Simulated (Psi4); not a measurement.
**doublet [SiPH5]+ at 3 levels**

Wanted: a comparison of 3 runs (UDSD-PBEP86/def2-SVPD, UOMP2/def2-SVPD, UMP3/def2-SVPD) of doublet [SiPH5]+. 

The results are computed with Psi4 1.11.

### Step 1. The system as given

[SiPH5]+ has 7 atoms, charge +1, and is taken as a doublet. SMILES of the parent species: `[SiH3]P`. The shape is that of a GFN2-xTB optimisation. That shape belongs to the parent species and isn't relaxed for this state.

Bond lengths: Si1–P2 2.234 Å, Si1–H3 1.462 Å, Si1–H4 1.462 Å, Si1–H5 1.465 Å, P2–H6 1.383 Å, P2–H7 1.383 Å. Angles: Si1–P2–H6 95.7°, Si1–P2–H7 95.8°, P2–Si1–H3 106.9°, P2–Si1–H4 106.8°, P2–Si1–H5 113.1°, H6–P2–H7 92.2°, H3–Si1–H4 111.1°, H3–Si1–H5 109.5°, H4–Si1–H5 109.5°.

### Step 2. A single-point energy at UDSD-PBEP86/def2-SVPD (density fitting for correlation) (run 1)

The input, h5psi.xyz:

```xyz
7
H5PSi
Si    -0.640830    -0.361550    -0.395920
P      1.061310    -0.009120     1.007680
H     -1.825500    -0.602940     0.426340
H     -0.298920    -1.544330    -1.184630
H     -0.890510     0.768910    -1.293660
H      0.664680     1.260240     1.387120
H      1.929760     0.488790     0.053060
```

The input, job.py:

```python
import psi4

psi4.set_memory('1600 MB')
psi4.set_num_threads(1)
psi4.set_output_file('psi4.out', False)

with open('h5psi.xyz') as f:
    atoms = ''.join(f.readlines()[2:])
m = psi4.geometry('1 2\n' + atoms + 'symmetry c1\nno_reorient\nno_com')

options = {'basis': 'def2-SVPD', 'reference': 'uks', 'puream': True, 'e_convergence': 1e-09, 'd_convergence': 1e-08, 'scf_type': 'pk', 'dft_radial_points': 99, 'dft_spherical_points': 590, 'num_frozen_docc': 10, 'maxiter': 200}
psi4.set_options(options)

E = psi4.energy("dsd-pbep86")
print('E =', round(E, 9))
for k, v in sorted(psi4.core.scalar_variables().items()):
    print(f'{k:45s} {v:18.10f}')
```

On the command line:

```bash
$ python job.py
```

psi4.out:

```text
[...]
  Running in c1 symmetry.
[...]
  Nuclear repulsion =   91.502975466955917
[...]
  Multiplicity = 2
[...]
  Nalpha       = 17
  Nbeta        = 16
[...]
    Number of basis functions: 88
[...]
   @UKS iter   1:  -632.51540959723582   -1.92427e-02   2.07023e-03 ADIIS/DIIS
[...]
   @UKS iter  14:  -632.56077878158510   -7.84439e-12   6.13219e-09 DIIS
[...]
   @S^2 Observed:                7.585974854E-01
[...]
    Orbital Energies [Eh]
    ---------------------
    Alpha Occupied:
       1A    -79.224669     2A    -68.051974     3A     -7.476080
       4A     -6.061164     5A     -5.471642     6A     -5.460783
       7A     -5.459607     8A     -4.257669     9A     -4.253235
      10A     -4.253185    11A     -1.089072    12A     -0.870510
      13A     -0.755862    14A     -0.710616    15A     -0.653163
      16A     -0.639971    17A     -0.639492
    Alpha Virtual:
      18A     -0.145248    19A     -0.142591    20A     -0.120533
      21A     -0.090466    22A     -0.089844    23A     -0.058336
      24A     -0.040190    25A     -0.033505    26A     -0.008166
[...]
  @UKS Final Energy:  -632.56077878158510
   => Energetics <=
    Nuclear Repulsion Energy =             91.5029754669559168
    One-Electron Energy =               -1049.0846985228201902
    Two-Electron Energy =                 337.9969839158079026
    DFT Exchange-Correlation Energy =     -12.9760396415287875
    Empirical Dispersion Energy =           0.0000000000000000
    VV10 Nonlocal Energy =                  0.0000000000000000
    Total Energy =                       -632.5607787815852134
[...]
 Multipole Moments:
 ------------------------------------------------------------------------------------
     Multipole            Electronic (a.u.)      Nuclear  (a.u.)        Total (a.u.)
 ------------------------------------------------------------------------------------
 L = 1.  Multiply by 2.5417464519 to convert [e a0] to [Debye]
 Dipole X            :        -11.2726483           12.3352629            1.0626146
 Dipole Y            :          9.1817266           -9.1232765            0.0584502
 Dipole Z            :        -15.9623166           16.9329854            0.9706688
 Magnitude           :                                                    1.4404042
[...]
```

The script printed:

```text
E = -632.677847761
CURRENT ENERGY                                   -632.6778477611
CURRENT REFERENCE ENERGY                         -632.5607787816
DD SOLVATION ENERGY                                 0.0000000000
DFT FUNCTIONAL TOTAL ENERGY                      -632.5607787816
DFT TOTAL ENERGY                                 -632.6778477611
DFT VV10 ENERGY                                     0.0000000000
DFT XC ENERGY                                     -12.9760396415
DOUBLE-HYBRID CORRECTION ENERGY                    -0.1170689795
DSD-PBEP86 DOUBLE-HYBRID CORRECTION ENERGY         -0.1170689795
DSD-PBEP86 TOTAL ENERGY                          -632.6778477611
GRID ELECTRONS ALPHA                               16.9999999011
GRID ELECTRONS BETA                                15.9999999603
GRID ELECTRONS TOTAL                               32.9999998614
NUCLEAR REPULSION ENERGY                           91.5029754670
ONE-ELECTRON ENERGY                             -1049.0846985228
PCM POLARIZATION ENERGY                             0.0000000000
PE ENERGY                                           0.0000000000
SCF ITERATION ENERGY                             -632.5607787816
SCF ITERATIONS                                     14.0000000000
SCF TOTAL ENERGY                                 -632.5607787816
TWO-ELECTRON ENERGY                               337.9969839158
XC GRID RADIAL POINTS                              99.0000000000
XC GRID SPHERICAL POINTS                          590.0000000000
XC GRID TOTAL POINTS                           391673.0000000000
```

It took 27 s on 1 thread of AMD EPYC 7B13 (Zen 3), shared host; peak memory 0.79 GiB.

### Step 3. A single-point energy at UOMP2/def2-SVPD (density fitting for correlation) (run 2)

The input, input.dat:

```
memory 1600 mb

molecule {
  1 2
  Si
  P 1 r2
  H 1 r3 2 a3
  H 1 r4 3 a4 2 d4
  H 1 r5 3 a5 4 d5
  H 2 r6 1 a6 3 d6
  H 2 r7 6 a7 1 d7

  r2 = 2.234185
  r3 = 1.46213
  a3 = 106.8596
  r4 = 1.462168
  a4 = 111.05503
  d4 = 116.07187
  r5 = 1.464997
  a5 = 109.50707
  d5 = 121.03128
  r6 = 1.382955
  a6 = 95.66174
  d6 = -73.9219
  r7 = 1.383264
  a7 = 92.23632
  d7 = 96.08387
  units angstrom
  symmetry c1
}

set reference uhf
set puream true
set e_convergence 1e-09
set d_convergence 1e-08
set scf_type pk
set num_frozen_docc 10
set maxiter 200

result = energy("omp2/def2-SVPD")
```

On the command line:

```bash
$ psi4 input.dat output.dat -n 1
```

output.dat:

```text
[...]
  Running in c1 symmetry.
[...]
  Nuclear repulsion =   91.502962128020997
[...]
  Multiplicity = 2
[...]
  Nalpha       = 17
  Nbeta        = 16
[...]
    Number of basis functions: 88
[...]
   @UHF iter   1:  -631.98385875263557   -7.06018e-02   2.57218e-03 DIIS/ADIIS
[...]
   @UHF iter  15:  -632.05791299353234   -4.43379e-12   4.87106e-09 DIIS
[...]
   @S^2 Observed:                7.609095460E-01
[...]
    Orbital Energies [Eh]
    ---------------------
    Alpha Occupied:
       1A    -80.230014     2A    -68.980521     3A     -7.799495
       4A     -6.351559     5A     -5.707751     6A     -5.695380
       7A     -5.694448     8A     -4.463956     9A     -4.460339
      10A     -4.460213    11A     -1.162736    12A     -0.925679
      13A     -0.801464    14A     -0.756208    15A     -0.693227
      16A     -0.681678    17A     -0.680792
    Alpha Virtual:
      18A     -0.100743    19A     -0.095107    20A     -0.082473
      21A     -0.046228    22A     -0.042975    23A     -0.020742
      24A     -0.004050    25A      0.001575    26A      0.030887
[...]
  @UHF Final Energy:  -632.05791299353234
   => Energetics <=
    Nuclear Repulsion Energy =             91.5029621280209966
    One-Electron Energy =               -1048.9306987410454894
    Two-Electron Energy =                 325.3698236194923084
    Total Energy =                       -632.0579129935322271
  UHF NO Occupations:
  HONO-2 :   15  A 1.9994110
  HONO-1 :   16  A 1.9959952
[...]
 Multipole Moments:
 ------------------------------------------------------------------------------------
     Multipole            Electronic (a.u.)      Nuclear  (a.u.)        Total (a.u.)
 ------------------------------------------------------------------------------------
 L = 1.  Multiply by 2.5417464519 to convert [e a0] to [Debye]
 Dipole X            :         -1.1840504            1.3792791            0.1952286
 Dipole Y            :          0.6951312           -0.8088635           -0.1137323
 Dipole Z            :          4.0942795           -3.2357305            0.8585490
 Magnitude           :                                                    0.8877813
[...]
	Warning: cc_lambda option is changed to TRUE
	For this residual convergence, default PCG convergence is:     1.00e-07
[...]
	DF-SCS-MP2 Total Energy (a.u.)     :  -632.28203774645397
	DF-SOS-MP2 Total Energy (a.u.)     :  -632.28861881714704
[...]
	DF-SCS-OMP2 Total Energy (a.u.)    :  -632.28450527469295
	DF-SOS-OMP2 Total Energy (a.u.)    :  -632.27259649112341
	DF-SCS(N)-OMP2 Total Energy (a.u.) :  -632.11756076264089
[...]
	DF-OMP2 Total Energy (a.u.)        :  -632.27200382424473
[...]
```

Run time: 27 s. Hardware: 1 thread of AMD EPYC 7B13 (Zen 3), shared host; peak memory 0.3 GiB.

### Step 4. A single-point energy at UMP3/def2-SVPD (run 3)

h5psi.xyz is that of step 2.

The input, run.py:

```python
import numpy as np
from ase.calculators.psi4 import Psi4
from ase.io import read

a = read('h5psi.xyz')
calc = Psi4(atoms=a, method='mp3', basis='def2-SVPD', memory='1600MB', num_threads=1, charge=1, multiplicity=2, label='psi4-calc', reference='uhf')
calc.psi4.set_options({'puream': True, 'e_convergence': 1e-09, 'd_convergence': 1e-08, 'scf_type': 'pk', 'num_frozen_docc': 10, 'maxiter': 200, 'mp_type': 'conv'})
a.calc = calc

print(f'energy: {a.get_potential_energy():.6f} eV')
```

On the command line:

```bash
$ python run.py
```

psi4-calc.dat:

```text
[...]
  Running in c1 symmetry.
[...]
  Nuclear repulsion =   91.502975466955917
[...]
  Multiplicity = 2
[...]
  Nalpha       = 17
  Nbeta        = 16
[...]
    Number of basis functions: 88
[...]
   @UHF iter   1:  -631.98385867559784   -7.06012e-02   2.57218e-03 ADIIS/DIIS
[...]
   @UHF iter  15:  -632.05791296558834   -4.32010e-12   4.87106e-09 DIIS
[...]
   @S^2 Observed:                7.609095465E-01
[...]
    Orbital Energies [Eh]
    ---------------------
    Alpha Occupied:
       1A    -80.230014     2A    -68.980521     3A     -7.799495
       4A     -6.351559     5A     -5.707751     6A     -5.695380
       7A     -5.694448     8A     -4.463956     9A     -4.460339
      10A     -4.460213    11A     -1.162736    12A     -0.925679
      13A     -0.801464    14A     -0.756208    15A     -0.693227
      16A     -0.681678    17A     -0.680792
    Alpha Virtual:
      18A     -0.100743    19A     -0.095107    20A     -0.082473
      21A     -0.046228    22A     -0.042975    23A     -0.020742
      24A     -0.004050    25A      0.001575    26A      0.030887
[...]
  @UHF Final Energy:  -632.05791296558834
   => Energetics <=
    Nuclear Repulsion Energy =             91.5029754669559168
    One-Electron Energy =               -1048.9307252506305304
    Two-Electron Energy =                 325.3698368180862417
    Total Energy =                       -632.0579129655883435
  UHF NO Occupations:
  HONO-2 :   15  A 1.9994110
  HONO-1 :   16  A 1.9959953
[...]
 Multipole Moments:
 ------------------------------------------------------------------------------------
     Multipole            Electronic (a.u.)      Nuclear  (a.u.)        Total (a.u.)
 ------------------------------------------------------------------------------------
 L = 1.  Multiply by 2.5417464519 to convert [e a0] to [Debye]
 Dipole X            :          2.9293342           -2.2444638            0.6848704
 Dipole Y            :         -0.6007023            0.9415574            0.3408551
 Dipole Z            :          3.1155196           -2.6650463            0.4504733
 Magnitude           :                                                    0.8877814
[...]
	SCS-MP2 Total Energy (a.u.)        :  -632.28234690859802
	SOS-MP2 Total Energy (a.u.)        :  -632.28896718952603
[...]
	SOS-PI-MP2 Total Energy (a.u.)     :  -632.30674059136732
[...]
	MP2 Total Energy (a.u.)            :  -632.26910634674186
[...]
	SCS-MP3 Total Energy (a.u.)        :  -632.29224781034611
[...]
	MP3 Total Energy (a.u.)            :  -632.30870995373425
[...]
```

On the terminal:

```text
energy: -17205.996393 eV
```

It took 17 s on 1 thread of AMD EPYC 7B13 (Zen 3), shared host; peak memory 0.64 GiB.

### Step 5. The series

```tsv
run	level	integration grid	fitting correlation	energy (Eh)	HOMO energy (eV)	LUMO energy (eV)	⟨S²⟩	wall time
1	UDSD-PBEP86/def2-SVPD (density fitting for correlation)	99 radial × 590 angular	density fitting	-632.677848	-17.19	-9.39	0.759	27 s
2	UOMP2/def2-SVPD (density fitting for correlation)	–	density fitting	-632.272004	-18.25	-7.64	0.761	27 s
3	UMP3/def2-SVPD	–	none	-632.308710	-18.25	-7.64	0.761	17 s
```

### Step 6. Outcome

| quantity | value |
| --- | --- |
| run 3: total energy | -632.30871 Eh |
| run 3: HOMO energy (Hartree–Fock orbitals) (highest over α and β) | -18.25 eV |
| run 3: LUMO energy (Hartree–Fock orbitals) (lowest over α and β) | -7.64 eV |
| run 3: correlation energy (10 core orbitals frozen) | -250.8 mEh |
| run 3: ⟨S²⟩ of the reference determinant | 0.761 |

All runs together took 71 s, the longest 27 s.
